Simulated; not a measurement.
in.yaml

```yaml
crystal:
  periodic: [false, false, false]
  atoms:
    - {symbol: B, position_ang: [0.000000, 0.000000, 1.240000]}
    - {symbol: B, position_ang: [0.000000, 0.000000, -1.240000]}
    - {symbol: H, position_ang: [0.000000, 0.000000, 2.415734]}
    - {symbol: H, position_ang: [0.000000, 0.000000, -2.415734]}
basis:
  gaussian: {orbitals: STO-3G}
magnetization: {spin_polarized: false}
hamiltonian: {xc: {name: B3LYP}}
correlation: {method: ccsdt_q, electrons: outside_noble_gas}
output: {forces: true}
```

```sh
$ dft run in.yaml --threads 1 --pin off --events-out ev --progress --plain --max-ram 2393MiB
```

The program prints:

```
183 factors; integrals over basis functions are off by at most 4.3e-8 eV
mean field evaluation 1: about -1354.3404 eV, gradient 5.6e0 eV
mean field evaluation 2: about -1354.3348 eV, gradient 5.6e0 eV
mean field evaluation 4: about -1354.4498 eV, gradient 3.0e-1 eV
mean field evaluation 8: about -1354.4501 eV, gradient 6.7e-5 eV
mean field evaluation 16: about -1355.3497 eV, gradient 4.6e-5 eV
mean field -1355.34974033 eV, -49.8081842679 hartree, gradient 9.1e-7 eV, S^2 0.000000; 2 other end points of the search recorded, 0 dependent functions left out; unrestricted orbitals would lower it
mean field evaluation 32: about -1343.4758 eV, gradient 7.1e0 eV
unrestricted determinant -1347.89005737 eV, -49.5340459757 hartree, S^2 1.6402
2 core orbitals not correlated: weight in the atoms' cores, before any rotation towards them, 1.000 or more for the frozen orbitals, at most 0.000 for the correlated occupied ones
reference -1342.33627102 eV, -49.3299480916 hartree; 4, 4 occupied and 6, 6 virtual orbitals, 183 factors
second order -6.07566350 eV of doubles, -0.01401702 eV of singles
cycle   1  -4.84505420 eV  change    -1.4e0 eV  update   1.4e-1
cycle   2  -5.51419834 eV  change   -6.7e-1 eV  update   9.2e-2
cycle   3  -5.91071939 eV  change   -4.0e-1 eV  update   7.3e-2
cycle   4  -6.18945580 eV  change   -2.8e-1 eV  update   6.1e-2
...
cycle  26  -7.54121419 eV  change    5.8e-5 eV  update   5.8e-5
cycle  27  -7.54106317 eV  change    1.5e-4 eV  update   3.4e-5
cycle  28  -7.54102726 eV  change    3.6e-5 eV  update   5.9e-6
cycle  29  -7.54101035 eV  change    1.7e-5 eV  update   6.6e-6
cycle  30  -7.54099537 eV  change    1.5e-5 eV  update   5.8e-6
cycle  31  -7.54100093 eV  change   -5.6e-6 eV  update   2.6e-6
cycle  32  -7.54100615 eV  change   -5.2e-6 eV  update   8.3e-7
cycle  33  -7.54100787 eV  change   -1.7e-6 eV  update   3.7e-7
cycle  34  -7.54100990 eV  change   -2.0e-6 eV  update   2.1e-7
cycle  35  -7.54101040 eV  change   -5.0e-7 eV  update   1.7e-7
perturbative correction 0.03477015 eV, 0.0012777796 hartree
WARN: these amplitudes may be one of several solutions (largest doubles amplitude 0.65, level shift 8.64 eV)
the calculation of the forces begins
Total energy: -1349.84251126 eV, -49.6057973326 hartree
Atom 0 at     0.000000     0.000000     1.240000 Å, force    -0.000000     0.000000    -4.187272 eV/Å
Atom 1 at     0.000000     0.000000    -1.240000 Å, force    -0.000000    -0.000000     4.187272 eV/Å
Atom 2 at     0.000000     0.000000     2.415734 Å, force    -0.000000     0.000000     0.161818 eV/Å
Atom 3 at     0.000000     0.000000    -2.415734 Å, force    -0.000000     0.000000    -0.161818 eV/Å
Dipole moment:     0.000000     0.000000    -0.000000 e Å
```

Forces (eV/Å):
```
B    0.000  0.000 -4.187
B    0.000  0.000  4.187
H    0.000  0.000  0.162
H    0.000  0.000 -0.162
```

Ran on 1 thread of Intel Xeon Platinum 8375C, shared host: 3 s wall, 0.1 GiB peak host memory.
